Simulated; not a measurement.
# NClO: energies up the ladder

Aim: energies up the ladder, for NClO, with the cost of each level.

Method: the levels named in each step.

### Step 1. The starting structure

Bond lengths: O1–N2 1.163 Å, N2–Cl3 1.792 Å. Angles: O1–N2–Cl3 115.6°.

Coordinates:

```xyz
3

O    -1.5522   -0.2094   -0.0056
N    -0.6831    0.5638   -0.0056
Cl    0.9704   -0.1282    0.0047
```

### Step 2. A rough first relaxation, PBE-D4/def2-SVP

The input, input.yaml:

```yaml
crystal:
  periodic: [false, false, false]
  atoms:
    - { symbol: O, position_ang: [-1.55223, -0.2094, -0.00562] }
    - { symbol: "N", position_ang: [-0.68313, 0.56376, -0.00557] }
    - { symbol: Cl, position_ang: [0.97038, -0.12823, 0.00474] }
basis:
  gaussian: { orbitals: def2-SVP }
hamiltonian:
  xc: pbe
  dispersion: d4
relax:
  f_tol: 0.03
  max_steps: 200
```

Command:

```console
> dft run input.yaml --threads 2 --pin off --max-ram 5120MiB --backend cpu --events-out ev --progress --plain --runs-dir out
```

The program printed (excerpt; [...] marks lines left out):

```text
Warning: RAYON_NUM_THREADS=2 ignored (pool sized by the plan → 2); use --threads N
[...]
Functional definition: PBE
[...]
510 factors; their error is unknown
[...]
mean field -16041.98298606 eV, -589.5320010912 hartree, gradient 2.7e-5 eV, S^2 0.000000; 0 other end points of the search recorded, 0 dependent functions left out
[...]
reference -16041.98300015 eV, -589.5320016088 hartree; 16, 16 occupied and 30, 30 virtual orbitals, 510 factors
relax step   1: F+E_penalty+E_count = -16042.02454472 eV  Δ(F+E_penalty+E_count) = +0.000e0 eV  max|allowed force component| = 2.069e0 eV/Å  Δτ_max = 0.0000 Å  (26 SCF iters, accepted)
[...]
relax step   5: F+E_penalty+E_count = -16042.24408546 eV  Δ(F+E_penalty+E_count) = -9.958e-3 eV  max|allowed force component| = 5.037e-2 eV/Å  Δτ_max = 0.0241 Å  (28 SCF iters, accepted)
[...]
relax step   6: F+E_penalty+E_count = -16042.24429204 eV  Δ(F+E_penalty+E_count) = -2.066e-4 eV  max|allowed force component| = 9.492e-3 eV/Å  Δτ_max = 0.0052 Å  (29 SCF iters, accepted)
510 factors; their error is unknown
[...]
mean field -16042.20363277 eV, -589.5401097081 hartree, gradient 2.1e-5 eV, S^2 0.000000; 1 other end points of the search recorded, 0 dependent functions left out
[...]
reference -16042.20364713 eV, -589.5401102358 hartree; 16, 16 occupied and 30, 30 virtual orbitals, 510 factors
Total energy: -16042.24430640 eV, -589.5416044366 hartree
Atom 0 at    -1.599384    -0.203327    -0.005849 Å, force    -0.005130    -0.007917     0.000016 eV/Å
Atom 1 at    -0.768935     0.588008    -0.006050 Å, force     0.004549     0.009492    -0.000025 eV/Å
Atom 2 at     1.103339    -0.158551     0.005449 Å, force     0.000580    -0.001575     0.000010 eV/Å
Dipole moment:    -0.337723     0.033859    -0.001598 e Å
```

Wall time 9.8 s (2 threads of Intel Xeon at 2.50GHz (Skylake/Cascade Lake), shared host); peak memory 0.11 GiB.

Step by step:

| step | energy from step 1 (eV) | largest force component (eV/Å) |
| --- | --- | --- |
| 1 | 0.0000 | 2.0694 |
| 2 | -0.0916 | 1.7208 |
| 3 | -0.2096 | 0.7288 |
| 4 | -0.2026 | 0.5565 |
| 5 | -0.2195 | 0.0504 |
| 6 | -0.2197 | 0.0095 |

Step 1 is the start. Step 4 was tried and not accepted.

Before: Bond lengths: O1–N2 1.163 Å, N2–Cl3 1.792 Å. Angles: O1–N2–Cl3 115.6°.

After: Bond lengths: O1–N2 1.147 Å, N2–Cl3 2.016 Å. Angles: O1–N2–Cl3 114.6°.

### Step 3. Relaxation, PBE0-D4/def2-TZVPP

The input, input.yaml:

```yaml
crystal:
  periodic: [false, false, false]
  atoms:
    - { symbol: O, position_ang: [-1.59938381, -0.2033273, -0.0058495] }
    - { symbol: "N", position_ang: [-0.76893502, 0.588008, -0.00604994] }
    - { symbol: Cl, position_ang: [1.10333883, -0.15855069, 0.00544944] }
basis:
  gaussian: { orbitals: def2-TZVPP }
hamiltonian:
  xc: pbe0
  dispersion: d4
relax:
  f_tol: 0.002
  max_steps: 150
```

Command:

```console
> dft run input.yaml --threads 2 --pin off --max-ram 5120MiB --backend cpu --events-out ev --progress --plain --runs-dir out
```

The program printed (excerpt; [...] marks lines left out):

```text
Warning: RAYON_NUM_THREADS=2 ignored (pool sized by the plan → 2); use --threads N
[...]
Functional definition: PBE0
[...]
631 factors; their error is unknown
[...]
mean field -16051.06530073 eV, -589.8657699990 hartree, gradient 2.9e-5 eV, S^2 0.000000; 0 other end points of the search recorded, 0 dependent functions left out
[...]
reference -16051.06531852 eV, -589.8657706526 hartree; 16, 16 occupied and 88, 88 virtual orbitals, 631 factors
relax step   1: F+E_penalty+E_count = -16051.09878838 eV  Δ(F+E_penalty+E_count) = +0.000e0 eV  max|allowed force component| = 2.100e0 eV/Å  Δτ_max = 0.0000 Å  (30 SCF iters, accepted)
[...]
relax step   4: F+E_penalty+E_count = -16051.15681941 eV  Δ(F+E_penalty+E_count) = -1.135e-3 eV  max|allowed force component| = 8.480e-2 eV/Å  Δτ_max = 0.0073 Å  (36 SCF iters, accepted)
[...]
relax step   5: F+E_penalty+E_count = -16051.15696337 eV  Δ(F+E_penalty+E_count) = -1.440e-4 eV  max|allowed force component| = 8.412e-4 eV/Å  Δτ_max = 0.0032 Å  (36 SCF iters, accepted)
631 factors; their error is unknown
[...]
mean field -16051.12318128 eV, -589.8678970701 hartree, gradient 1.6e-5 eV, S^2 0.000000; 1 other end points of the search recorded, 0 dependent functions left out
[...]
reference -16051.12319893 eV, -589.8678977187 hartree; 16, 16 occupied and 88, 88 virtual orbitals, 631 factors
Total energy: -16051.15698102 eV, -589.8691391874 hartree
Atom 0 at    -1.562594    -0.202069    -0.005699 Å, force    -0.000775    -0.000489    -0.000001 eV/Å
Atom 1 at    -0.751611     0.579925    -0.005938 Å, force     0.000841     0.000346     0.000002 eV/Å
Atom 2 at     1.049225    -0.151726     0.005187 Å, force    -0.000067     0.000143    -0.000001 eV/Å
Dipole moment:    -0.368011     0.057564    -0.001839 e Å
```

Wall time 21 s (2 threads of Intel Xeon at 2.50GHz (Skylake/Cascade Lake), shared host); peak memory 0.16 GiB.

Step by step:

```csv
step,energy from step 1 (eV),largest force component (eV/Å)
1,0.0000,2.1003
2,-0.0527,0.2820
3,-0.0569,0.2456
4,-0.0580,0.0848
5,-0.0582,0.0008
```

Step 1 is the start.

Before: Bond lengths: O1–N2 1.147 Å, N2–Cl3 2.016 Å. Angles: O1–N2–Cl3 114.6°.

After: Bond lengths: O1–N2 1.127 Å, N2–Cl3 1.944 Å. Angles: O1–N2–Cl3 113.9°.

### Step 4. Frequencies, PBE0-D4/def2-TZVPP

The input, input.yaml:

```yaml
crystal:
  periodic: [false, false, false]
  atoms:
    - { symbol: O, position_ang: [-1.56259357, -0.20206945, -0.00569876] }
    - { symbol: "N", position_ang: [-0.75161119, 0.57992511, -0.00593799] }
    - { symbol: Cl, position_ang: [1.04922476, -0.15172565, 0.00518675] }
basis:
  gaussian: { orbitals: def2-TZVPP }
hamiltonian:
  xc: pbe0
  dispersion: d4
phonons: {}
```

Command:

```console
> dft run input.yaml --threads 2 --pin off --max-ram 5120MiB --backend cpu --events-out ev --progress --plain --runs-dir out
```

The program printed (excerpt; [...] marks lines left out):

```text
Warning: RAYON_NUM_THREADS=2 ignored (pool sized by the plan → 2); use --threads N
[...]
[... 1 set-up line as earlier in the session ...]
[...]
631 factors; their error is unknown
[...]
mean field -16051.12318128 eV, -589.8678970701 hartree, gradient 4.4e-5 eV, S^2 0.000000; 0 other end points of the search recorded, 0 dependent functions left out
[...]
reference -16051.12319893 eV, -589.8678977187 hartree; 16, 16 occupied and 88, 88 virtual orbitals, 631 factors
[...]
631 factors; their error is unknown
mean field -16051.12301136 eV, -589.8678908255 hartree, gradient 1.5e-6 eV, S^2 0.000000; 0 other end points of the search recorded, 0 dependent functions left out
[...]
reference -16051.12302900 eV, -589.8678914739 hartree; 16, 16 occupied and 88, 88 virtual orbitals, 631 factors
[...]
631 factors; their error is unknown
[...]
631 factors; their error is unknown
mean field -16051.12317390 eV, -589.8678967988 hartree, gradient 1.5e-6 eV, S^2 0.000000; 0 other end points of the search recorded, 0 dependent functions left out
[...]
reference -16051.12319155 eV, -589.8678974474 hartree; 16, 16 occupied and 88, 88 virtual orbitals, 631 factors
[...]
631 factors; their error is unknown
mean field -16051.12316331 eV, -589.8678964095 hartree, gradient 1.5e-6 eV, S^2 0.000000; 0 other end points of the search recorded, 0 dependent functions left out
[...]
reference -16051.12318096 eV, -589.8678970581 hartree; 16, 16 occupied and 88, 88 virtual orbitals, 631 factors
Total energy: -16051.15698102 eV, -589.8691391875 hartree
Atom 0 at    -1.562594    -0.202069    -0.005699 Å, force    -0.000771    -0.000480    -0.000001 eV/Å
Atom 1 at    -0.751611     0.579925    -0.005938 Å, force     0.000835     0.000336     0.000002 eV/Å
Atom 2 at     1.049225    -0.151726     0.005187 Å, force    -0.000065     0.000145    -0.000001 eV/Å
Dipole moment:    -0.368011     0.057564    -0.001839 e Å
Vibrations: 352.40 638.45 1943.66 cm⁻¹, zero-point energy 0.181916 eV
```

Run time: 35 s. Hardware: 2 threads of Intel Xeon at 2.50GHz (Skylake/Cascade Lake), shared host; peak memory 0.16 GiB.

Harmonic frequencies (cm⁻¹; negative: imaginary): 352, 638, 1944.

### Step 5. Single point, PBE-D4/def2-TZVPP

Changes to input.yaml since step 4:

```diff
@@ -9,4 +9,3 @@
 hamiltonian:
-  xc: pbe0
+  xc: pbe
   dispersion: d4
-phonons: {}
```

Command:

```console
> dft run input.yaml --threads 2 --pin off --max-ram 5120MiB --backend cpu --events-out ev --progress --plain --runs-dir out
```

The program printed:

```text
Warning: RAYON_NUM_THREADS=2 ignored (pool sized by the plan → 2); use --threads N
Engine: dft, x86_64-unknown-linux-gnu
[... 1 set-up line as earlier in the session ...]
  parameter kappa = 0.804
  parameter beta = 0.06672455060314922
  exchange = pbe_x(kappa = kappa, mu = beta*pi^2/3)
  correlation = pbe_c(beta = beta)
600 factors; their error is unknown
mean field evaluation 1: about -16049.7040 eV, gradient 2.7e1 eV
mean field evaluation 2: about -16043.8100 eV, gradient 6.2e1 eV
mean field evaluation 4: about -16050.6159 eV, gradient 1.0e1 eV
mean field evaluation 8: about -16050.8484 eV, gradient 1.5e-1 eV
mean field evaluation 16: about -16050.8351 eV, gradient 6.8e-5 eV
mean field -16050.83505465 eV, -589.8573086117 hartree, gradient 6.8e-5 eV, S^2 0.000000; 0 other end points of the search recorded, 0 dependent functions left out
reference -16050.83507833 eV, -589.8573094817 hartree; 16, 16 occupied and 88, 88 virtual orbitals, 600 factors
Total energy: -16050.87618959 eV, -589.8588202928 hartree
```

Run time: 2.1 s. Hardware: 2 threads of Intel Xeon at 2.50GHz (Skylake/Cascade Lake), shared host; peak memory 0.11 GiB.

### Step 6. Single point, r2SCAN-D4/def2-TZVPP

Changes to input.yaml since step 5:

```diff
@@ -9,3 +9,3 @@
 hamiltonian:
-  xc: pbe
+  xc: r2scan
   dispersion: d4
```

Command:

```console
> dft run input.yaml --threads 2 --pin off --max-ram 5120MiB --backend cpu --events-out ev --progress --plain --runs-dir out
```

The program printed:

```text
Warning: RAYON_NUM_THREADS=2 ignored (pool sized by the plan → 2); use --threads N
[... 1 set-up line as earlier in the session ...]
Functional definition: r2SCAN
  parameter k0 = 0.174
  parameter k1 = 0.065
  parameter a1 = 4.9479
  exchange = r2scan_x(k0 = k0, k1 = k1, a1 = a1)
  correlation = r2scan_c
600 factors; their error is unknown
mean field evaluation 1: about -16055.8550 eV, gradient 2.4e1 eV
mean field evaluation 2: about -16052.2513 eV, gradient 5.1e1 eV
mean field evaluation 4: about -16056.5058 eV, gradient 8.5e0 eV
mean field evaluation 8: about -16056.6794 eV, gradient 2.9e-1 eV
mean field evaluation 16: about -16056.6795 eV, gradient 2.9e-5 eV
mean field -16056.67951783 eV, -590.0720886720 hartree, gradient 2.9e-5 eV, S^2 0.000000; 0 other end points of the search recorded, 0 dependent functions left out
reference -16056.67952341 eV, -590.0720888769 hartree; 16, 16 occupied and 88, 88 virtual orbitals, 600 factors
Total energy: -16056.68862594 eV, -590.0724233887 hartree
```

Run time: 3.4 s. Hardware: 2 threads of Intel Xeon at 2.50GHz (Skylake/Cascade Lake), shared host; peak memory 0.12 GiB.

### Step 7. Single point, B3LYP-D4/def2-TZVPP

Changes to input.yaml since step 6:

```diff
@@ -9,3 +9,3 @@
 hamiltonian:
-  xc: r2scan
+  xc: { name: B3LYP }
   dispersion: d4
```

Command:

```console
> dft run input.yaml --threads 2 --pin off --max-ram 5120MiB --backend cpu --events-out ev --progress --plain --runs-dir out
```

The program printed:

```text
Warning: RAYON_NUM_THREADS=2 ignored (pool sized by the plan → 2); use --threads N
[... 1 set-up line as earlier in the session ...]
Functional definition: B3LYP
  parameter a0 = 0.2
  parameter ax = 0.72
  parameter ac = 0.81
  exchange = (1 - a0 - ax)*slater_x + ax*b88_x + a0*exact_x
  correlation = (1 - ac)*vwn_rpa_c + ac*lyp_c
619 factors; their error is unknown
mean field evaluation 1: about -16058.4935 eV, gradient 2.5e1 eV
mean field evaluation 2: about -16056.1775 eV, gradient 4.6e1 eV
mean field evaluation 4: about -16059.3970 eV, gradient 4.5e0 eV
mean field evaluation 8: about -16059.4457 eV, gradient 1.7e-1 eV
mean field evaluation 16: about -16059.4798 eV, gradient 6.3e-5 eV
mean field -16059.47976258 eV, -590.1749957685 hartree, gradient 6.3e-5 eV, S^2 0.000000; 0 other end points of the search recorded, 0 dependent functions left out
reference -16059.47994539 eV, -590.1750024866 hartree; 16, 16 occupied and 88, 88 virtual orbitals, 619 factors
Total energy: -16059.54733126 eV, -590.1774788717 hartree
```

Wall time 3 s (2 threads of Intel Xeon at 2.50GHz (Skylake/Cascade Lake), shared host); peak memory 0.14 GiB.

[end of part 1 of 2]
